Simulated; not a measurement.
Nudged elastic band run: C$_{2}$H$_{2}$N$_{2}$

Input file:

```yaml
crystal:
  periodic: [false, false, false]
  atoms:
    - { symbol: C, position_ang: [-0.379476, 0.860832, -0.192845] }
    - { symbol: "N", position_ang: [-0.538237, -0.405414, -0.196322] }
    - { symbol: C, position_ang: [0.415748, -1.242046, 0.224852] }
    - { symbol: "N", position_ang: [1.164992, -2.066539, 0.566452] }
    - { symbol: H, position_ang: [0.542357, 1.362778, 0.147563] }
    - { symbol: H, position_ang: [-1.205384, 1.490389, -0.54969] }
basis:
  gaussian: { orbitals: def2-SVP }
hamiltonian:
  xc: b3lyp
neb:
  order_check: false
  images: 6
  f_tol: 0.03
  max_iterations: 60
  initial_path: idpp
  climbing: false
  final_atoms:
    - { symbol: C, position_ang: [-0.21835879, 0.92522514, -0.13301921] }
    - { symbol: "N", position_ang: [0.65294237, 0.07533511, 0.25046814] }
    - { symbol: C, position_ang: [0.4174493, -1.2407183, 0.22695279] }
    - { symbol: "N", position_ang: [0.32748192, -2.40217867, 0.25218693] }
    - { symbol: H, position_ang: [0.03913149, 1.99123742, -0.08810348] }
    - { symbol: H, position_ang: [-1.21864629, 0.6510993, -0.50847516] }
```

Run as:

```bash
$ dft run input.yaml --threads 1 --pin off --max-ram 2048MiB --backend cpu --events-out ev --progress --plain --runs-dir out
```

Output, in part (warnings, iteration lines, the closing report on the highest movable image, with atoms numbered from 0):

```
NEB end point (image 0): max|allowed force component| = 1.414e-2 eV/Å (the criterion of neb.relax_end_points is 1.000e-2)
NEB end point (image 7): max|allowed force component| = 7.128e-3 eV/Å (the criterion of neb.relax_end_points is 1.000e-2)
NEB iter   1: max|band force component| = 2.695e0 eV/Å  barrier→ = 0.6397 eV  barrier← = 0.6397 eV  Δτ_max = 0.0445 Å  (195 SCF iters)
NEB iter   2: max|band force component| = 8.315e-1 eV/Å  barrier→ = 0.5567 eV  barrier← = 0.5567 eV  Δτ_max = 0.1869 Å  (161 SCF iters)
NEB iter   3: max|band force component| = 3.717e0 eV/Å  barrier→ = 0.9096 eV  barrier← = 0.9096 eV  Δτ_max = 0.1005 Å  (180 SCF iters)
NEB iter   4: max|band force component| = 8.370e-1 eV/Å  barrier→ = 0.5563 eV  barrier← = 0.5563 eV  Δτ_max = 0.0982 Å  (171 SCF iters)
NEB iter   5: max|band force component| = 6.535e-1 eV/Å  barrier→ = 0.5424 eV  barrier← = 0.5424 eV  Δτ_max = 0.0378 Å  (156 SCF iters)
NEB iter   6: max|band force component| = 1.589e-1 eV/Å  barrier→ = 0.5221 eV  barrier← = 0.5221 eV  Δτ_max = 0.0033 Å  (150 SCF iters)
NEB iter   7: max|band force component| = 9.010e-2 eV/Å  barrier→ = 0.5216 eV  barrier← = 0.5216 eV  Δτ_max = 0.0039 Å  (146 SCF iters)
NEB iter   8: max|band force component| = 6.364e-2 eV/Å  barrier→ = 0.5213 eV  barrier← = 0.5213 eV  Δτ_max = 0.0029 Å  (143 SCF iters)
NEB iter   9: max|band force component| = 2.977e-2 eV/Å  barrier→ = 0.5211 eV  barrier← = 0.5211 eV  Δτ_max = 0.0000 Å  (297 SCF iters)
Total energy: -5080.38958844 eV, -186.7008737635 hartree
Atom 0 at    -0.263133     1.001612    -0.155292 Å, force    -0.015004     0.024737    -0.007066 eV/Å
Atom 1 at    -0.069663    -0.228158    -0.014567 Å, force    -0.406651    -0.144771    -0.155580 eV/Å
Atom 2 at     0.395280    -1.394542     0.227666 Å, force     0.108882     0.030378     0.044560 eV/Å
Atom 3 at     0.706404    -2.513520     0.407695 Å, force     0.153203     0.052272     0.056362 eV/Å
Atom 4 at     0.469039     1.796736     0.089118 Å, force     0.108659    -0.118372     0.048761 eV/Å
Atom 5 at    -1.237927     1.337872    -0.554610 Å, force     0.050910     0.155755     0.012962 eV/Å
Dipole moment:    -0.218314     0.974062    -0.136408 e Å
```

It converged. No image climbed, so the highest image needn't sit at the top of the path.

Final band (atoms are numbered from 1 in the order of the input):

```csv
image,path coordinate (Å),energy (kcal/mol),angle C1–N2–C3 (°)
0,0.00,0.0,122
1,0.33,1.6,132
2,0.65,6.3,145
3,0.98,12.0,167
4,1.31,12.0,166
5,1.63,6.2,145
6,1.96,1.6,131
7,2.29,0.0,122
```

Run time: 120 s on 1 thread of Intel(R) Xeon(R) Processor @ 2.70GHz, with other jobs on the host, peak memory 0.13 GiB.
